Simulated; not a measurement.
Problem. Name a neutral molecule of C, N and H with ideal-gas entropy at 298 K and 1 bar (rigid rotor, harmonic PBE0-D4/def2-TZVP) between 317 and 333 J/(mol·K) and HOMO–LUMO gap (PBE/def2-TZVPP) between 5.35 and 5.65 eV (PBE0-D4/def2-TZVP geometry).

Solution. `CC(C)(C)N` (324 J/(mol·K), 5.41 eV). Other molecules can fit too; these were computed, each in one conformer that needn't be the lowest.

Wall-clock times of runs on this molecule (16 atoms): PBE0-D4/def2-TZVPP single point, 6.5 s; PBE0-D4/def2-TZVP vibrational analysis, 5.1 min. They ran on 4 threads (processor not recorded). The program was a development build.
